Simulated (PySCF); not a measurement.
**C$_{4}$H$_{6}$, SMILES `C=CC=C` (charge 0, multiplicity 1)**

Method: B3LYP-D3(BJ)/def2-TZVP (PySCF).

```
Property                              Value
-------------  ----------------------------
HOMO                               -6.60 eV
dipole moment                        0.00 D
LUMO                               -1.07 eV
HOMO–LUMO gap                       5.53 eV
total energy                   -156.0687 Ha
cost           very roughly 40 core-seconds
```

Bonded distances (Å): C1–C2 1.334, C1–H5 1.082, C1–H6 1.084, C2–C3 1.452, C2–H7 1.087, C3–C4 1.334, C3–H8 1.087, C4–H9 1.084, C4–H10 1.082. Angles (°): C2–C1–H5 121.8, C2–C1–H6 121.3, H5–C1–H6 117.0, C1–C2–C3 124.2, C1–C2–H7 119.5, C3–C2–H7 116.3, C2–C3–C4 124.2, C2–C3–H8 116.3, C4–C3–H8 119.5, C3–C4–H9 121.3, C3–C4–H10 121.8, H9–C4–H10 117.0.
Charge 0, spin multiplicity 1.
